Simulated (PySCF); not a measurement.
Compound: C5H5N.
Atom-mapped SMILES: `[N:1]#[C:2][CH2:3][CH:4]1[CH:5]=[CH:6]1` (hydrogens: H7, H8 on C3; H9 on C4; H10 on C5; H11 on C6)

Classical normal-mode samples about a GFN2-xTB optimised structure (straight steps along the modes, very soft modes damped), each followed by TDDFT CAM-B3LYP/def2-SVPD, vertical, gas phase, core orbitals frozen in the response (PySCF 2.14.0, density-fitted response routines).

Bond lengths (Å) and angles (°) of the samples:

```tsv
sample	T (K)	GFN2-xTB energy above its optimum (eV)	N1≡C2	C2–C3	C3–C4	C4–C5	C5=C6	C4–C6	C3–H7	C3–H8	C4–H9	C5–H10	C6–H11	N1–C2–C3	C2–C3–C4	C3–C4–C5	C3–C4–C6
1	300	0.54	1.154	1.446	1.550	1.482	1.330	1.537	1.167	1.065	1.039	1.097	1.077	178.4	99.8	123.5	118.3
2	600	0.53	1.154	1.447	1.515	1.451	1.284	1.439	1.137	1.103	1.158	1.089	1.094	177.5	113.8	117.2	124.4
3	1000	1.51	1.127	1.489	1.486	1.513	1.305	1.464	1.139	1.060	1.204	1.152	1.150	171.6	99.4	112.3	127.4
```

Problem. How do the ground-state energy, the excitations and the dipole respond?

Solution. 
```csv
sample,E0 above the lowest sample (eV),S1 (eV),f(S1),strongest of the 5 singlets computed (eV),its f,"T1, Tamm–Dancoff (eV)",HOMO–LUMO gap (eV),dipole (D)
1,0.09,6.06,0.001,6.26,0.067,3.84,9.52,4.34
2,0.00,6.01,0.044,6.01,0.044,3.80,9.38,4.56
3,1.06,5.50,0.008,6.18,0.045,3.76,9.36,3.74
```

S1, the lowest singlet of each sample whatever its character, runs from 5.50 to 6.06 eV. So few samples give neither a band width nor a mean shift. For 27 harmonic modes the classical mean potential energy is (3N − 6)kT/2 = 0.35 eV at 300 K; single samples scatter, and straight steps along bends and torsions also stretch bonds, which costs more than the harmonic energy.

Run times: 3 timed runs behind this (TDDFT CAM-B3LYP/def2-SVPD; inputs of 11 atoms) took 15 to 18 s of wall time each, on one thread (processor not recorded).
